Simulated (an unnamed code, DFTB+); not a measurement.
**Strength of the C–O bond: C3H4O → C3H3 + OH**

Species: C3H4O `C#CCO`, singlet; C3H3 (propargyl radical) `[CH]=C=C`, doublet; OH, doublet. 

Shapes, held fixed at every level: PBE0-D4/def2-TZVP. Flexible molecules stand in one conformer, not always the lowest. Programs: unnamed code, DFTB+ 25.1. The zero-point and thermal change to 298 K, harmonic and unscaled (PBE0-D4/def2-TZVP), is -24.0 kJ/mol.

```csv
level,kind,ΔH(298 K) (kJ/mol),core time (sum over the molecules)
DFTB3-D3(BJ),semi-empirical,+417.4,–
HF/def2-TZVPP,Hartree–Fock,+166.9,–
SPW92/def2-TZVPP,LDA,+418.8,5.3 s
PBE-D4/def2-TZVPP,GGA,+332.5,9.2 s
r2SCAN-D4/def2-TZVPP,meta-GGA,+299.9,17 s
B3LYP-D4/def2-TZVPP,global hybrid,+309.1,12 s
wB97M-V/def2-TZVPP,range-separated hybrid,+335.6,28 s
B2PLYP/def2-TZVPP,double hybrid,+323.4,17 s
```

B2PLYP/def2-TZVPP gives ΔH(298 K) = +323.4 kJ/mol; the levels span +166.9 to +418.8. DFTB3-D3(BJ) strays far from the other rows. The median of the levels is +328.0. Hartree–Fock misses the correlation of the pair that is broken and comes out low. No measured value is set beside it here. Spin contamination: C3H3 (⟨S²⟩ up to 0.96). Open shells run unrestricted unless RO is named. Core time is wall time times threads, on shared x86 and Arm servers, and rough.

Timing: 38 timed runs behind this, on 1 to 4 threads of various AMD EPYC, Arm Neoverse and Intel Xeon processors. The hosts were shared, and the unnamed code was a development build.
